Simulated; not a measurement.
A first try at the interaction energy of a dimer with the counterpoise correction of CH4N2, SMILES N=CN, using the DFT code, driven from Python.

`run_dimer.py`
```python
"""Interaction energy of two CH4N2 molecules, with the counterpoise correction."""

import dft as az

FIRST = [
    ("N", (-0.8862, -0.858, -0.5529)),
    ("C", (-0.218, 0.185, -0.2154)),
    ("N", (0.94, 0.0446, 0.3957)),
    ("H", (-1.7111, -0.4672, -1.0343)),
    ("H", (-0.5065, 1.2281, -0.4161)),
    ("H", (1.2303, 0.7704, 1.0804)),
    ("H", (1.1518, -0.9031, 0.7424)),
]
SECOND = [
    ("N", (2.2846, -4.3179, -1.1587)),
    ("C", (1.3339, -4.3045, -2.0213)),
    ("N", (0.4563, -3.3228, -2.0051)),
    ("H", (2.8302, -5.1546, -1.4181)),
    ("H", (1.1832, -5.0404, -2.8259)),
    ("H", (-0.5182, -3.5242, -2.3045)),
    ("H", (0.4739, -2.7196, -1.169)),
]

def energy(atoms, ghosts=()):
    molecule = az.Crystal.molecule()
    for symbol, xyz in atoms:
        molecule = molecule.atom(symbol, xyz)
    calc = (
        molecule.calculation()
        .basis(gaussian="cc-pVDZ")
        .functional("pbe")
    )
    deck = calc.input()
    if ghosts:
        deck = deck.set(az.key.basis.gaussian.ghost_atoms, [{"symbol": s, "position_ang": list(xyz)} for s, xyz in ghosts])
    return az.Session.from_dict(deck).plan().execute().report["total_energy"]

# monomers in their own basis and in the basis of the dimer
both = energy(FIRST + SECOND)
alone = energy(FIRST) + energy(SECOND)
ghosted = energy(FIRST, SECOND) + energy(SECOND, FIRST)
print(f"dimer {both:.6f} eV")
print(f"interaction, uncorrected   {96.485332 * (both - alone):8.3f} kJ/mol")
print(f"interaction, counterpoise  {96.485332 * (both - ghosted):8.3f} kJ/mol")
print(f"basis-set superposition    {96.485332 * (alone - ghosted):8.3f} kJ/mol")
```

Running `python run_dimer.py` prints:
```text
Traceback (most recent call last):
  File "run_dimer.py", line 39, in <module>
    both = energy(FIRST + SECOND)
  File "run_dimer.py", line 36, in energy
    return az.Session.from_dict(deck).plan().execute().report["total_energy"]
           ~~~~~~~~~~~~~~~~~~~~~~~~~~~~~~~~~~~~~~~~~~~~~~~~~~^^^^^^^^^^^^^^^^
KeyError: 'total_energy'
```

What is wrong, and how is it mended?

The fault: the report has no such key (the free energy stands under free_energy_ev). The correction:

```diff
--- before
+++ after
@@ -35,3 +35,3 @@
         deck = deck.set(az.key.basis.gaussian.ghost_atoms, [{"symbol": s, "position_ang": list(xyz)} for s, xyz in ghosts])
-    return az.Session.from_dict(deck).plan().execute().report["total_energy"]
+    return az.Session.from_dict(deck).plan().execute().report["free_energy_ev"]
```

With that change:

`python run_dimer.py` gives:
```text
dimer -8154.053108 eV
interaction, uncorrected    -24.041 kJ/mol
interaction, counterpoise   -15.833 kJ/mol
basis-set superposition       8.208 kJ/mol
```

Total energies depend on the basis set; only differences at equal settings carry meaning. The dimer is a generated trial pose of unrelaxed monomers, not a minimum, so the figure is no binding energy, and the basis set is small. This level lacks the dispersion part of the attraction (electrostatics and induction are there), which can decide the sign where the interaction is weak. Run time: 11 s on 1 thread of Arm Neoverse V1, with other jobs on the host, peak memory 0.22 GiB.
